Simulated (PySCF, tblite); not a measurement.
# C₄H₆O: deprotonation, NMR shifts, part 2 of 4

tblite 0.8.0 and PySCF 2.14.0. Atoms count from 0. The steps go on from the part before.

## Step 10: Harmonic vibrations (C4H5O−, C=CC(=C)[O-]): PBE0-D3(BJ)/ma-def2-SVP

Job settings and geometry (Å):

```
{"job": {"xc": "PBE0", "basis": "ma-def2-SVP", "d3": "d3bj", "grid": 2, "kind": "hessian"}, "charge": -1, "multiplicity": 1}
C     -2.005042    -0.089908     0.261061
C     -0.773025    -0.146615    -0.267474
C      0.438866     0.438786     0.408110
C      1.625906     0.255027    -0.298761
O      0.282272     1.024385     1.516920
H     -2.133889     0.404415     1.230541
H     -2.879804    -0.518490    -0.239989
H     -0.614820    -0.637534    -1.237217
H      2.573139     0.632833     0.098852
H      1.636740    -0.269091    -1.259275
```

The program printed:

```text
coarse grid: 8536 points
cycle   1  E = -230.0042045104  dE =  5.162e-01  |g| = 8.375e-01  |ddm| = 3.799e+00
cycle   2  E = -227.4143612303  dE =  2.590e+00  |g| = 2.653e+00  |ddm| = 4.413e+02
cycle   3  E = -230.1207451851  dE = -2.706e+00  |g| = 4.530e-01  |ddm| = 4.413e+02
cycle   4  E = -230.1665660082  dE = -4.582e-02  |g| = 1.981e-01  |ddm| = 1.191e+00
cycle   5  E = -230.1753921239  dE = -8.826e-03  |g| = 8.686e-02  |ddm| = 8.415e-01
cycle   6  E = -230.1774980836  dE = -2.106e-03  |g| = 2.332e-02  |ddm| = 1.565e-01
cycle   7  E = -230.1776372134  dE = -1.391e-04  |g| = 8.842e-03  |ddm| = 6.443e-02
cycle   8  E = -230.1776572698  dE = -2.006e-05  |g| = 2.230e-03  |ddm| = 1.744e-02
cycle   9  E = -230.1776585396  dE = -1.270e-06  |g| = 2.682e-04  |ddm| = 3.721e-03
final grid: 82904 points
cycle  10  E = -230.2177810892  dE = -8.381e-06  |g| = 9.088e-03  |ddm| = 8.338e-02
cycle  11  E = -230.2177360303  dE =  4.506e-05  |g| = 1.731e-02  |ddm| = 7.124e-02
cycle  12  E = -230.2177979955  dE = -6.197e-05  |g| = 2.198e-03  |ddm| = 6.550e-02
cycle  13  E = -230.2177992883  dE = -1.293e-06  |g| = 2.520e-04  |ddm| = 8.760e-03
cycle  14  E = -230.2177993001  dE = -1.182e-08  |g| = 1.163e-04  |ddm| = 1.020e-03
cycle  15  E = -230.2177993042  dE = -4.069e-09  |g| = 1.857e-05  |ddm| = 3.396e-04
cycle  16  E = -230.2177993043  dE = -8.038e-11  |g| = 9.904e-06  |ddm| = 8.000e-05
converged SCF energy = -230.2177993043

mode    cm-1
  1     158.9
  2     264.5
  3     450.1
  4     491.1
  5     552.2
  6     604.6
  7     678.6
  8     793.8
  9     798.0
 10     886.2
 11     994.7
 12    1006.4
 13    1062.4
 14    1242.8
 15    1306.7
 16    1381.5
 17    1459.5
 18    1627.2
 19    1687.0
 20    3123.9
 21    3138.2
 22    3149.9
 23    3237.9
 24    3240.5
ZPE 199.395  H(298)-E 215.662  G(298)-E 126.072 kJ/mol  S 300.49 J/(mol K)
```

Wall time 84 s (1 thread of AMD EPYC 9R14, shared host); peak memory 1.6 GiB.

Zero-point energy 199.40 kJ/mol (xTB gave 192.49).

## Step 11: Single point (C₄H₅O−, C=CC(=C)[O-]): wB97X-D3(BJ)/ma-def2-TZVP

Geometry: PBE0-D3(BJ)/ma-def2-SVP.

Settings changed since step 10:

```diff
@@ -1,2 +1,2 @@
-{"job": {"xc": "PBE0", "basis": "ma-def2-SVP", "d3": "d3bj", "grid": 2, "kind": "hessian"}, "charge": -1, "multiplicity": 1}
+{"job": {"kind": "sp", "xc": "wB97X", "basis": "ma-def2-TZVP", "d3": "d3bj", "grid": 2}, "charge": -1, "multiplicity": 1}
 C     -2.005042    -0.089908     0.261061
```

The program printed:

```text
coarse grid: 8536 points
cycle   1  E = -230.6531053574  dE =  6.647e-01  |g| = 8.814e-01  |ddm| = 2.435e+00
cycle   2  E = -230.4948102491  dE =  1.583e-01  |g| = 1.324e+00  |ddm| = 2.224e+02
cycle   3  E = -230.8234826474  dE = -3.287e-01  |g| = 1.092e-01  |ddm| = 2.150e+02
cycle   4  E = -230.8261157781  dE = -2.633e-03  |g| = 5.318e-02  |ddm| = 3.822e+00
cycle   5  E = -230.8268866537  dE = -7.709e-04  |g| = 1.038e-02  |ddm| = 1.794e+00
cycle   6  E = -230.8269451535  dE = -5.850e-05  |g| = 4.859e-03  |ddm| = 6.450e-01
cycle   7  E = -230.8269605247  dE = -1.537e-05  |g| = 1.528e-03  |ddm| = 2.655e-01
cycle   8  E = -230.8269638733  dE = -3.349e-06  |g| = 4.930e-04  |ddm| = 1.114e-01
final grid: 82904 points
cycle   9  E = -230.8174002862  dE = -3.045e-05  |g| = 4.457e-03  |ddm| = 5.696e-02
cycle  10  E = -230.8173985067  dE =  1.780e-06  |g| = 5.600e-03  |ddm| = 1.713e-02
cycle  11  E = -230.8174038089  dE = -5.302e-06  |g| = 4.279e-04  |ddm| = 1.296e-02
cycle  12  E = -230.8174038545  dE = -4.558e-08  |g| = 1.775e-04  |ddm| = 9.822e-04
cycle  13  E = -230.8174038656  dE = -1.105e-08  |g| = 3.753e-05  |ddm| = 1.240e-03
cycle  14  E = -230.8174038670  dE = -1.391e-09  |g| = 2.488e-05  |ddm| = 7.652e-04
converged SCF energy = -230.8174038670
```

Run time: 6 s. Hardware: 1 thread of AMD EPYC 9R14, shared host; peak memory 0.66 GiB.

## Step 12: Single point (C₄H₆O): wB97X-D3(BJ)/ma-def2-TZVP in ethanol

Geometry: PBE0-D3(BJ)/ma-def2-SVP.

Job settings and geometry (Å):

```
{"job": {"kind": "sp", "xc": "wB97X", "basis": "ma-def2-TZVP", "d3": "d3bj", "grid": 2, "solvent": "ethanol"}, "charge": 0, "multiplicity": 1}
C     -2.027453    -0.052081     0.274887
C     -0.812541    -0.264045    -0.240612
C      0.408842     0.332403     0.378530
C      1.718361     0.004637    -0.288480
O      0.345424     1.039747     1.361220
H     -2.136018     0.570399     1.168797
H     -2.927185    -0.484151    -0.170169
H     -0.680238    -0.884007    -1.133477
H      1.866137    -1.087266    -0.315633
H      2.549591     0.479356     0.246712
H      1.703750     0.349705    -1.335305
```

The program printed:

```text
final grid: 88272 points
cycle   1  E = -231.4235904224  dE = -1.168e-03  |g| = 3.626e-02  |ddm| = 3.298e-01
cycle   2  E = -231.4235932132  dE = -2.791e-06  |g| = 4.276e-02  |ddm| = 1.092e-01
cycle   3  E = -231.4238998397  dE = -3.066e-04  |g| = 4.461e-03  |ddm| = 2.680e-02
cycle   4  E = -231.4239125158  dE = -1.268e-05  |g| = 1.190e-03  |ddm| = 2.946e-02
cycle   5  E = -231.4239134384  dE = -9.226e-07  |g| = 4.063e-04  |ddm| = 6.247e-03
cycle   6  E = -231.4239135345  dE = -9.606e-08  |g| = 1.342e-04  |ddm| = 1.900e-03
cycle   7  E = -231.4239135493  dE = -1.488e-08  |g| = 4.861e-05  |ddm| = 1.110e-03
cycle   8  E = -231.4239135507  dE = -1.340e-09  |g| = 2.141e-05  |ddm| = 1.270e-04
converged SCF energy = -231.4239135507
```

Wall time 6.3 s (1 thread of AMD EPYC 9R14, shared host); peak memory 0.81 GiB.

## Step 13: Single point (C4H5O−, C=CC(=C)[O-]): wB97X-D3(BJ)/ma-def2-TZVP in ethanol

Geometry: PBE0-D3(BJ)/ma-def2-SVP.

Job settings and geometry (Å):

```
{"job": {"kind": "sp", "xc": "wB97X", "basis": "ma-def2-TZVP", "d3": "d3bj", "grid": 2, "solvent": "ethanol"}, "charge": -1, "multiplicity": 1}
C     -2.005042    -0.089908     0.261061
C     -0.773025    -0.146615    -0.267474
C      0.438866     0.438786     0.408110
C      1.625906     0.255027    -0.298761
O      0.282272     1.024385     1.516920
H     -2.133889     0.404415     1.230541
H     -2.879804    -0.518490    -0.239989
H     -0.614820    -0.637534    -1.237217
H      2.573139     0.632833     0.098852
H      1.636740    -0.269091    -1.259275
```

The program printed:

```text
final grid: 82904 points
cycle   1  E = -230.9130217517  dE = -3.692e-03  |g| = 4.529e-02  |ddm| = 1.421e+00
cycle   2  E = -230.9133848844  dE = -3.631e-04  |g| = 4.216e-02  |ddm| = 3.687e-01
cycle   3  E = -230.9137247366  dE = -3.399e-04  |g| = 8.871e-03  |ddm| = 7.805e-02
cycle   4  E = -230.9137610199  dE = -3.628e-05  |g| = 4.554e-03  |ddm| = 7.614e-02
cycle   5  E = -230.9137709790  dE = -9.959e-06  |g| = 1.071e-03  |ddm| = 3.446e-02
cycle   6  E = -230.9137717890  dE = -8.101e-07  |g| = 5.525e-04  |ddm| = 5.828e-03
cycle   7  E = -230.9137719909  dE = -2.019e-07  |g| = 1.363e-04  |ddm| = 5.277e-03
cycle   8  E = -230.9137720158  dE = -2.481e-08  |g| = 5.251e-05  |ddm| = 2.465e-03
cycle   9  E = -230.9137720179  dE = -2.129e-09  |g| = 2.160e-05  |ddm| = 1.863e-04
converged SCF energy = -230.9137720179
```

Wall time 6.2 s (1 thread of AMD EPYC 9R14, shared host); peak memory 0.78 GiB.

## Step 14: Geometry optimisation with GFN2-xTB

This step treats C₄H₅O−, `C=C=C(C)[O-]`.

Job settings and geometry (Å):

```
{"job": {"kind": "relax", "xc": "GFN2-xTB", "basis": "xTB"}, "charge": -1, "multiplicity": 1}
C     -2.011200    -0.058200     0.269600
C     -0.823300    -0.255400    -0.263600
C      0.426300     0.324800     0.381700
C      1.715900     0.019300    -0.309100
O      0.342200     1.035900     1.372600
H     -2.147000     0.568700     1.160000
H     -2.926800    -0.478300    -0.181200
H      1.877600    -1.078300    -0.310600
H      2.558600     0.472500     0.245500
H      1.694400     0.347000    -1.330000
```

The program printed:

```text
step      E/eV     max force
  0    -414.48497    3.443
  1    -414.72169    1.626
  2    -414.78541    0.577
  3    -414.80155    0.337
  4    -414.80749    0.288
  5    -414.81039    0.158
  6    -414.81215    0.085
  7    -414.81309    0.100
  8    -414.81418    0.111
  9    -414.81550    0.120
 10    -414.81713    0.137
 11    -414.81968    0.188
 12    -414.82442    0.302
 13    -414.83211    0.457
 14    -414.85075    0.787
 15    -414.88756    0.921
 16    -414.95755    0.997
 17    -415.03570    1.170
 18    -415.09518    1.786
 19    -415.16938    1.750
 20    -415.30435    0.902
 21    -415.40540    0.946
 22    -415.47499    0.984
 23    -415.54321    0.892
 24    -415.65213    0.960
 25    -415.74657    0.725
 26    -415.79593    0.845
 27    -415.82207    0.480
 28    -415.84015    0.396
 29    -415.87521    0.229
 30    -415.88427    0.239
 31    -415.89337    0.226
 32    -415.90087    0.230
 33    -415.91334    0.307
 34    -415.92955    0.402
 35    -415.94553    0.425
 36    -415.95979    0.380
 37    -415.97034    0.325
 38    -415.97856    0.257
 39    -415.98591    0.218
 40    -415.99128    0.161
 41    -415.99253    0.098
 42    -415.99339    0.101
 43    -415.99416    0.080
 44    -415.99492    0.078
 45    -415.99557    0.083
 46    -415.99610    0.065
 47    -415.99644    0.057
 48    -415.99659    0.030
 49    -415.99666    0.029
 50    -415.99672    0.022
 51    -415.99680    0.022
 52    -415.99688    0.022
 53    -415.99695    0.020
 54    -415.99702    0.025
 55    -415.99711    0.030
 56    -415.99730    0.044
 57    -415.99762    0.062
 58    -415.99803    0.070
 59    -415.99842    0.065
 60    -415.99867    0.051
 61    -415.99883    0.039
 62    -415.99899    0.028
 63    -415.99909    0.026
 64    -415.99914    0.018
 65    -415.99918    0.019
 66    -415.99923    0.024
 67    -415.99930    0.026
 68    -415.99936    0.021
 69    -415.99940    0.021
 70    -415.99945    0.027
 71    -415.99952    0.032
 72    -415.99967    0.044
 73    -415.99993    0.054
 74    -416.00029    0.090
 75    -416.00074    0.123
 76    -416.00143    0.146
 77    -416.00210    0.132
 78    -416.00255    0.092
 79    -416.00323    0.055
 80    -416.00349    0.049
 81    -416.00376    0.053
 82    -416.00399    0.041
 83    -416.00421    0.057
 84    -416.00441    0.034
 85    -416.00445    0.017
 86    -416.00447    0.012
 87    -416.00447    0.011
 88    -416.00448    0.007
```

Along the way: (not every step is listed)

| step | energy from step 0 (eV) | largest force (eV/Å) |
| --- | --- | --- |
| 0 | 0.0000 | 3.4435 |
| 1 | -0.2367 | 1.6259 |
| 2 | -0.3004 | 0.5772 |
| 3 | -0.3166 | 0.3365 |
| 4 | -0.3225 | 0.2879 |
| 5 | -0.3254 | 0.1584 |
| 6 | -0.3272 | 0.0850 |
| 7 | -0.3281 | 0.1003 |
| 8 | -0.3292 | 0.1113 |
| 15 | -0.4026 | 0.9213 |
| 22 | -0.9900 | 0.9844 |
| 29 | -1.3902 | 0.2287 |
| 36 | -1.4748 | 0.3795 |
| 43 | -1.5092 | 0.0797 |
| 50 | -1.5118 | 0.0221 |
| 57 | -1.5127 | 0.0615 |
| 64 | -1.5142 | 0.0184 |
| 71 | -1.5146 | 0.0320 |
| 78 | -1.5176 | 0.0919 |
| 83 | -1.5192 | 0.0566 |
| 84 | -1.5194 | 0.0341 |
| 85 | -1.5195 | 0.0174 |
| 86 | -1.5195 | 0.0120 |
| 87 | -1.5195 | 0.0112 |
| 88 | -1.5195 | 0.0072 |

Distances of close pairs at the start and the end, largest changes first:

| bond | before (Å) | after (Å) | change (Å) |
| --- | --- | --- | --- |
| C1–C2 | 1.521 | 1.341 | -0.180 |
| C2–C3 | 1.495 | 1.558 | +0.063 |
| C2–O4 | 1.223 | 1.268 | +0.046 |
| C3–H9 | 1.072 | 1.092 | +0.019 |
| C3–H7 | 1.109 | 1.090 | -0.019 |
| C3–H8 | 1.106 | 1.091 | -0.015 |
| C0–C1 | 1.317 | 1.304 | -0.013 |
| C0–H6 | 1.104 | 1.095 | -0.009 |

The end geometry stands in the next job.

## Step 15: Vibrational analysis with GFN2-xTB

Job settings and geometry (Å):

```
{"job": {"kind": "ir", "xc": "GFN2-xTB", "basis": "xTB"}, "charge": -1, "multiplicity": 1}
C     -1.892114    -0.301257     0.398240
C     -0.806437     0.359248     0.106352
C      0.418840     0.887226     0.242064
C      1.552525    -0.062594    -0.246948
O      0.734586     2.073665     0.560241
H     -2.095813    -0.767749     1.375080
H     -2.707988    -0.443639    -0.318047
H      1.166726    -1.059415    -0.462480
H      2.318413    -0.131330     0.527343
H      2.017936     0.343856    -1.146953
```

The program printed:

```text
mode    cm-1     km/mol
  1      87.2      0.22
  2     132.2      8.58
  3     152.3      2.90
  4     401.8      5.77
  5     469.1      8.86
  6     540.7     10.29
  7     651.1      3.25
  8     786.2     13.38
  9     827.0     12.68
 10     949.0      8.06
 11     959.1     21.96
 12    1051.1     16.13
 13    1140.5    114.31
 14    1342.0      7.57
 15    1451.7    434.36
 16    1493.9      1.06
 17    1504.3      0.56
 18    1555.2    206.35
 19    1948.7    147.52
 20    2714.1    339.42
 21    2844.9    390.65
 22    2959.1    109.20
 23    2976.4    120.27
 24    2980.6     55.90
ZPE 190.914  H(298)-E 209.445  G(298)-E 114.235 kJ/mol  S 319.34 J/(mol K)
```

Which atoms move in the most intense modes:

| cm⁻¹ | km/mol | atoms |
| --- | --- | --- |
| 1140 | 114.3 | C2 51 %, O4 15 %, C0 11 % |
| 1452 | 434.4 | H6 32 %, H5 28 %, C2 21 %, O4 13 % |
| 1555 | 206.3 | C2 34 %, C0 19 %, O4 14 %, H5 14 % |
| 1949 | 147.5 | C1 62 %, C0 19 %, C2 17 % |
| 2714 | 339.4 | H5 81 %, H6 11 % |
| 2845 | 390.6 | H6 83 %, H5 13 % |
| 2959 | 109.2 | H9 73 %, H8 18 % |
| 2976 | 120.3 | H8 55 %, H7 27 %, H9 11 % |

## Step 16: Geometry optimisation at PBE0-D3(BJ)/ma-def2-SVP

This step treats C4H5O−, `C=C=C(C)[O-]`.

Settings changed since step 15:

```diff
@@ -1,2 +1,2 @@
-{"job": {"kind": "ir", "xc": "GFN2-xTB", "basis": "xTB"}, "charge": -1, "multiplicity": 1}
+{"job": {"xc": "PBE0", "basis": "ma-def2-SVP", "d3": "d3bj", "grid": 1, "kind": "geom"}, "charge": -1, "multiplicity": 1}
 C     -1.892114    -0.301257     0.398240
```

The program printed:

```text
step   0  E = -230.18967897  max force = 0.027142
step   1  E = -230.19185650  max force = 0.004360
step   2  E = -230.19207829  max force = 0.001170
step   3  E = -230.19226855  max force = 0.002889
step   4  E = -230.19233611  max force = 0.004410
step   5  E = -230.19246586  max force = 0.000898
step   6  E = -230.19247076  max force = 0.000496
step   7  E = -230.19246703  max force = 0.000390
step   8  E = -230.19246878  max force = 0.000194
optimisation converged
```

Wall time 21 s (1 thread of AMD EPYC 9R14, shared host); peak memory 0.48 GiB.

The steps of the relaxation:

| step | energy from step 0 (eV) | largest force component (eV/Å) |
| --- | --- | --- |
| 0 | 0.0000 | 1.3957 |
| 1 | -0.0593 | 0.2242 |
| 2 | -0.0653 | 0.0602 |
| 3 | -0.0705 | 0.1486 |
| 4 | -0.0723 | 0.2268 |
| 5 | -0.0758 | 0.0462 |
| 6 | -0.0760 | 0.0255 |
| 7 | -0.0759 | 0.0201 |
| 8 | -0.0759 | 0.0100 |

Distances of close pairs at the start and the end, largest changes first:

| bond | before (Å) | after (Å) | change (Å) |
| --- | --- | --- | --- |
| C1–C2 | 1.341 | 1.385 | +0.044 |
| C0–C1 | 1.304 | 1.329 | +0.025 |
| C2–C3 | 1.558 | 1.533 | -0.024 |
| C3–H8 | 1.091 | 1.104 | +0.013 |
| C3–H9 | 1.092 | 1.104 | +0.012 |
| C3–H7 | 1.090 | 1.102 | +0.011 |
| C0–H5 | 1.102 | 1.111 | +0.009 |
| C0–H6 | 1.095 | 1.104 | +0.009 |

The final coordinates are the input of the step that follows.

| at the end point | value |
| --- | --- |
| point group (found at 0.08 Å tolerance) | C1 |
| rotational constants (GHz, main isotopes) | 9.573, 3.856, 2.918 |

## Step 17: Harmonic vibrations (C₄H₅O−, C=C=C(C)[O-]): PBE0-D3(BJ)/ma-def2-SVP

Job settings and geometry (Å):

```
{"job": {"xc": "PBE0", "basis": "ma-def2-SVP", "d3": "d3bj", "grid": 2, "kind": "hessian"}, "charge": -1, "multiplicity": 1}
C     -1.916782    -0.189936     0.379355
C     -0.848114     0.389598    -0.157912
C      0.429944     0.854859     0.101950
C      1.553209    -0.147035    -0.191414
O      0.773771     2.016360     0.449055
H     -1.987319    -0.465075     1.453051
H     -2.826234    -0.424361    -0.201140
H      1.178273    -1.143921    -0.472402
H      2.184323    -0.230575     0.710575
H      2.193631     0.237465    -1.004026
```

The program printed:

```text
coarse grid: 8536 points
cycle   1  E = -229.9864934999  dE =  5.114e-01  |g| = 8.189e-01  |ddm| = 3.966e+00
cycle   2  E = -227.7634572680  dE =  2.223e+00  |g| = 2.561e+00  |ddm| = 7.535e+02
cycle   3  E = -230.0839742610  dE = -2.321e+00  |g| = 4.858e-01  |ddm| = 7.536e+02
cycle   4  E = -230.1432187874  dE = -5.924e-02  |g| = 1.817e-01  |ddm| = 9.555e-01
cycle   5  E = -230.1513673880  dE = -8.149e-03  |g| = 6.791e-02  |ddm| = 5.770e-01
cycle   6  E = -230.1524729606  dE = -1.106e-03  |g| = 2.191e-02  |ddm| = 1.214e-01
cycle   7  E = -230.1525760110  dE = -1.031e-04  |g| = 8.843e-03  |ddm| = 6.285e-02
cycle   8  E = -230.1525969419  dE = -2.093e-05  |g| = 1.797e-03  |ddm| = 1.958e-02
cycle   9  E = -230.1525977174  dE = -7.755e-07  |g| = 3.562e-04  |ddm| = 8.565e-03
final grid: 82904 points
cycle  10  E = -230.1924474072  dE = -4.893e-06  |g| = 9.785e-03  |ddm| = 4.944e-02
cycle  11  E = -230.1923822609  dE =  6.515e-05  |g| = 2.003e-02  |ddm| = 3.758e-02
cycle  12  E = -230.1924673928  dE = -8.513e-05  |g| = 1.977e-03  |ddm| = 2.872e-02
cycle  13  E = -230.1924683666  dE = -9.738e-07  |g| = 2.154e-04  |ddm| = 3.600e-03
cycle  14  E = -230.1924683740  dE = -7.392e-09  |g| = 1.162e-04  |ddm| = 6.870e-04
cycle  15  E = -230.1924683779  dE = -3.834e-09  |g| = 1.810e-05  |ddm| = 3.008e-04
cycle  16  E = -230.1924683779  dE = -7.230e-11  |g| = 9.828e-06  |ddm| = 7.867e-05
converged SCF energy = -230.1924683779

mode    cm-1
  1     138.9
  2     160.7
  3     184.5
  4     418.3
  5     494.7
  6     593.4
  7     723.4
  8     805.3
  9     855.8
 10     961.0
 11    1008.1
 12    1049.3
 13    1205.9
 14    1324.4
 15    1432.3
 16    1440.6
 17    1442.1
 18    1576.1
 19    1844.7
 20    2963.6
 21    3021.2
 22    3046.7
 23    3108.9
 24    3135.6
ZPE 196.999  H(298)-E 214.687  G(298)-E 121.398 kJ/mol  S 312.89 J/(mol K)
```

Wall time 85 s (1 thread of AMD EPYC 9R14, shared host); peak memory 1.6 GiB.

Zero-point energy 197.00 kJ/mol (xTB gave 190.91).

(Continued in part 3 of 4.)
